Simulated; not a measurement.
**Which is lower?**

Two relaxed structures of C2H3NS, closed shell (PBE0-D4/def2-TZVP; forces vanish, vibrations not checked).

A:

| atom | x (Å) | y (Å) | z (Å) |
| --- | --- | --- | --- |
| C1 | -1.0045 | 0.4069 | -0.3786 |
| N2 | -0.0186 | 0.9687 | 0.2099 |
| C3 | 0.7839 | -0.2372 | 0.3136 |
| S4 | -0.5086 | -1.2656 | -0.5239 |
| H5 | -1.9305 | 0.8709 | -0.7075 |
| H6 | 0.9651 | -0.5520 | 1.3416 |
| H7 | 1.7130 | -0.1916 | -0.2551 |

B:

C1  (-0.894, 0.652, -0.269)
N2  (-1.286, 1.729, -0.119)
C3  (1.257, -0.816, 0.292)
S4  (-0.363, -0.923, -0.508)
H5  (1.694, -1.809, 0.190)
H6  (1.145, -0.571, 1.346)
H7  (1.884, -0.085, -0.214)
(Å)

Basis: def2-TZVPP; cores frozen in the correlated methods. B3LYP uses VWN-RPA correlation.

Problem. Which structure is lower at CCSD(T), and by how much? (To be estimated.)

Solution. The calculation gives: B, by 18.44 kcal/mol (electronic energy, against the other). By their contacts, A is C₂H₃NS (C1=NCS1) and B is C₂H₃NS (CSC#N).

All methods give the same order:

| method | E(B) − E(A) (kcal/mol) |
| --- | --- |
| PBE-D4 | -13.33 |
| r2SCAN-D4 | -15.81 |
| PBE0-D4 | -13.15 |
| B3LYP-D4 | -18.85 |
| wB97M-V | -16.94 |
| HF | -24.49 |
| MP2 | -19.46 |
| CCSD | -19.47 |
| CCSD(T) | -18.44 |

No T1 diagnostic of these runs exceeds 0.015.

For scale, one of the runs: CCSD(T)/def2-TZVPP, 177 basis functions, launched by `dft run in.yaml --threads 2 --pin off --events-out ev --progress --plain --max-ram 4352MiB`. Time: 42 s of wall clock on 2 CPU threads of an Arm Neoverse V1; the host was shared. Peak host memory: 1.6 GiB.
